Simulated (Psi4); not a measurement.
# [CF3]− (SMILES F[C-](F)F): TPSS/6-311+G(d,p) (sweep point 3)

What is the vertical ionisation energy of [CF3]− at TPSS/6-311+G** (sweep point 3)? 

The results are computed with Psi4 1.11.

4 further runs of the same task are left out: 4 set aside as unsound or not needed.

## Step 1: The molecule

The species is [CF3]− (4 atoms), meant as a singlet with charge -1. As SMILES, `F[C-](F)F`. The shape is that of a PBE0-D4/def2-TZVPD optimisation.

Bond lengths: F1–C2 1.420 Å, C2–F3 1.420 Å, C2–F4 1.420 Å. Angles: F1–C2–F3 100.0°, F1–C2–F4 100.0°, F3–C2–F4 100.0°.

## Step 2: The energy at TPSS/6-311+G(d,p) (sweep point 3)

File input.in:

```
memory 1600 mb

molecule system {
  -1 1
  F     -1.222100     0.038800     0.331900
  C     -0.066700    -0.100500    -0.481500
  F      0.670200    -1.034400     0.293700
  F      0.618700     1.096100    -0.144200
  symmetry c1
}

set globals {
  puream               true
  scf_type             pk
  dft_radial_points    35
  dft_spherical_points 110
}

energy_value, wavefunction = energy('tpss/6-311+G**', return_wfn=True)
```

Launch:

```sh
$ psi4 input.in input.out -n 1
```

input.out:

```text
[...]
  Running in c1 symmetry.
[...]
  Nuclear repulsion =  119.483227598376715
[...]
  Multiplicity = 1
[...]
  Nalpha       = 17
  Nbeta        = 17
[...]
    Number of basis functions: 88
[...]
   @RKS iter   1:  -337.61157918500948   -3.89799e-01   7.29070e-03 ADIIS/DIIS
[...]
   @RKS iter   9:  -337.76294095733522   -4.62205e-09   6.41802e-08 DIIS
[...]
    Orbital Energies [Eh]
    ---------------------
    Doubly Occupied:
       1A    -24.176517     2A    -24.176472     3A    -24.176444
       4A     -9.908489     5A     -0.947984     6A     -0.872136
       7A     -0.872076     8A     -0.374094     9A     -0.254686
      10A     -0.254680    11A     -0.206389    12A     -0.155809
      13A     -0.155771    14A     -0.113866    15A     -0.113826
      16A     -0.099783    17A      0.036011
[...]
  @RKS Final Energy:  -337.76294095733522
   => Energetics <=
    Nuclear Repulsion Energy =            119.4832275983767147
    One-Electron Energy =                -715.5520332114455186
    Two-Electron Energy =                 295.3183177649787581
    DFT Exchange-Correlation Energy =     -37.0124531092452216
    Empirical Dispersion Energy =           0.0000000000000000
    VV10 Nonlocal Energy =                  0.0000000000000000
    Total Energy =                       -337.7629409573352177
[...]
 Multipole Moments:
 ------------------------------------------------------------------------------------
     Multipole            Electronic (a.u.)      Nuclear  (a.u.)        Total (a.u.)
 ------------------------------------------------------------------------------------
 L = 1.  Multiply by 2.5417464519 to convert [e a0] to [Debye]
 Dipole X            :          0.1214570           -0.0437911            0.0776659
 Dipole Y            :          0.1829728           -0.0659573            0.1170155
 Dipole Z            :          0.8749927           -0.3159882            0.5590045
 Magnitude           :                                                    0.5763771
[...]
```

It took 4.2 s on 1 thread of Intel Xeon 6975P-C (Granite Rapids), shared host; peak memory 0.39 GiB.

## Step 3: Doublet neutral CF3, same level

File input.inp:

```
memory 1.6 GB

molecule {
  0 2
  F     -1.222100     0.038800     0.331900
  C     -0.066700    -0.100500    -0.481500
  F      0.670200    -1.034400     0.293700
  F      0.618700     1.096100    -0.144200
  units angstrom
  symmetry c1
}

set globals {
  basis                6-311+G**
  reference            uks
  puream               true
  scf_type             pk
  dft_radial_points    35
  dft_spherical_points 110
  maxiter              100
}

e = energy("tpss")
print_variables()
```

Launch:

```sh
$ psi4 input.inp input.out -n 1
```

input.out:

```text
[...]
  Running in c1 symmetry.
[...]
  Nuclear repulsion =  119.483227598376715
[...]
  Multiplicity = 2
[...]
  Nalpha       = 17
  Nbeta        = 16
[...]
    Number of basis functions: 88
[...]
   @UKS iter   1:  -337.59961926413519   -3.77839e-01   5.53923e-03 ADIIS/DIIS
[...]
   @UKS iter   9:  -337.66407914505157   -1.08747e-08   2.73198e-07 DIIS
[...]
   @S^2 Observed:                7.522694499E-01
[...]
    Orbital Energies [Eh]
    ---------------------
    Alpha Occupied:
       1A    -24.470980     2A    -24.470945     3A    -24.470895
       4A    -10.284027     5A     -1.238320     6A     -1.158933
       7A     -1.158867     8A     -0.670974     9A     -0.544947
      10A     -0.544937    11A     -0.513142    12A     -0.433760
      13A     -0.433721    14A     -0.389266    15A     -0.389226
      16A     -0.373949    17A     -0.328448
    Alpha Virtual:
      18A     -0.014895    19A     -0.014839    20A      0.015871
      21A      0.037717    22A      0.068090    23A      0.068114
      24A      0.097306    25A      0.201354    26A      0.201372
[...]
  @UKS Final Energy:  -337.66407914505157
   => Energetics <=
    Nuclear Repulsion Energy =            119.4832275983767147
    One-Electron Energy =                -705.9516309292447431
    Two-Electron Energy =                 285.4810977193747590
    DFT Exchange-Correlation Energy =     -36.6767735335583041
    Empirical Dispersion Energy =           0.0000000000000000
    VV10 Nonlocal Energy =                  0.0000000000000000
    Total Energy =                       -337.6640791450515735
[...]
 Multipole Moments:
 ------------------------------------------------------------------------------------
     Multipole            Electronic (a.u.)      Nuclear  (a.u.)        Total (a.u.)
 ------------------------------------------------------------------------------------
 L = 1.  Multiply by 2.5417464519 to convert [e a0] to [Debye]
 Dipole X            :         -0.0184596           -0.0437911           -0.0622506
 Dipole Y            :         -0.0275361           -0.0659573           -0.0934934
 Dipole Z            :         -0.1333886           -0.3159882           -0.4493768
 Magnitude           :                                                    0.4632015
[...]
```

Wall time 4.5 s (1 thread of Intel Xeon 6975P-C (Granite Rapids), shared host); peak memory 0.39 GiB.

## Step 4: What came out

At TPSS/6-311+G** (sweep point 3):

| quantity | value |
| --- | --- |
| singlet [CF3]−: total energy | -337.76294 Eh |
| singlet [CF3]−: HOMO energy | 0.98 eV |
| singlet [CF3]−: LUMO energy | 5.18 eV |
| singlet [CF3]−: HOMO–LUMO gap (to an unbound level, set by the basis) | 4.20 eV |
| doublet neutral CF3: total energy | -337.66408 Eh |
| doublet neutral CF3: dipole moment | 1.18 D |
| doublet neutral CF3: HOMO energy (highest over α and β) | -8.94 eV |
| doublet neutral CF3: LUMO energy (lowest over α and β) | -6.37 eV |
| doublet neutral CF3: ⟨S²⟩ | 0.752 |
| vertical detachment energy (to the doublet neutral) | 2.690 eV |

What this shows: Removing an electron at fixed nuclei costs 2.69 eV (62 kcal/mol). −ε(HOMO) before ionisation, -0.98 eV, is 3.67 eV below this ionisation energy. The HOMO (singlet [CF3]−) lies at positive energy, 0.98 eV, as semi-local functionals often give for anions; only total energies tell whether the electron is bound.
